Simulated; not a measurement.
We consider chalcopyrite CdSnP2, described by PBE-D3(BJ) (PAW).

Settings: plane-wave cutoff 520 eV, 8×8×8 k mesh, Fermi–Dirac smearing 0.01 eV, scalar-relativistic PAW data made under PBE.

Shape and atoms are relaxed at each volume.

Pressure at four volumes; x = ln(V/25.223 Å³). One pressure is withheld.

```
V (Å³/atom)        x  P (GPa)
-----------  -------  -------
24.214       -0.0408        ?
24.719       -0.0202     1.32
25.223        0.0000    -0.02
26.232        0.0392    -2.28
```

Task: Pass a parabola P(x) through the three rows shown, estimate the bulk modulus and its pressure derivative near zero pressure, and predict the withheld pressure.

Result: Slopes between the rows: (-0.02 − (1.32))/(0.0000 − (-0.0202)) = -66.34 and (-2.28 − (-0.02))/(0.0392 − (0.0000)) = -57.65 GPa. Their difference over the span 0.0594 is c = 8.69/0.0594 = 146.3 GPa, so P(x) = 1.32 + (-66.34)(x − (-0.0202)) + 146.3 (x − (-0.0202))(x − (0.0000)). At the middle row B = −dP/dx = −[-66.34 + 146.3 × 0.0202] = 63.4 GPa, and B′ = dB/dP = 2c/B = 4.6. At x = -0.0408 the parabola gives 2.81 GPa; the run gives 2.83 GPa. The Birch–Murnaghan fit to the energies at all volumes has B0 = 63.4 GPa and B′ = 4.7.

Note: the relaxation could not lower the start's symmetry, so the cell can be a saddle point above a distorted one; the bulk modulus comes from volumes at which shape and atoms were relaxed.

Spin–orbit coupling is not included.
